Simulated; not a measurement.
Chalcopyrite AgAlS₂ was calculated with PBE (PAW).

Run with plane-wave cutoff 520 eV, 8×8×8 k mesh, Fermi–Dirac smearing 0.01 eV, no spin polarisation, scalar-relativistic PAW data made under PBE.

Shape and atoms are relaxed at each volume.

Pressure at four volumes; x = ln(V/21.658 Å³). One pressure is withheld.

```json
[
 {"V (Å³/atom)": "20.792", "x": "-0.0408", "P (GPa)": "2.87"},
 {"V (Å³/atom)": "21.658", "x": "0.0000", "P (GPa)": "0.00"},
 {"V (Å³/atom)": "22.091", "x": "0.0198", "P (GPa)": "-1.20"},
 {"V (Å³/atom)": "22.525", "x": "0.0393", "P (GPa)": "?"}
]
```

### Question
Pass a parabola P(x) through the three rows shown, estimate the bulk modulus and its pressure derivative near zero pressure, and predict the withheld pressure.

### Answer
Slopes between the rows: (0.00 − (2.87))/(0.0000 − (-0.0408)) = -70.34 and (-1.20 − (0.00))/(0.0198 − (0.0000)) = -60.61 GPa. Their difference over the span 0.0606 is c = 9.73/0.0606 = 160.6 GPa, so P(x) = 2.87 + (-70.34)(x − (-0.0408)) + 160.6 (x − (-0.0408))(x − (0.0000)). At the middle row B = −dP/dx = −[-70.34 + 160.6 × 0.0408] = 63.8 GPa, and B′ = dB/dP = 2c/B = 5.0. At x = 0.0393 the parabola gives -2.26 GPa; the run gives -2.27 GPa. The Birch–Murnaghan fit to the energies at all volumes has B0 = 63.6 GPa and B′ = 4.8.

Note: the bulk modulus comes from volumes at which shape and atoms were relaxed.
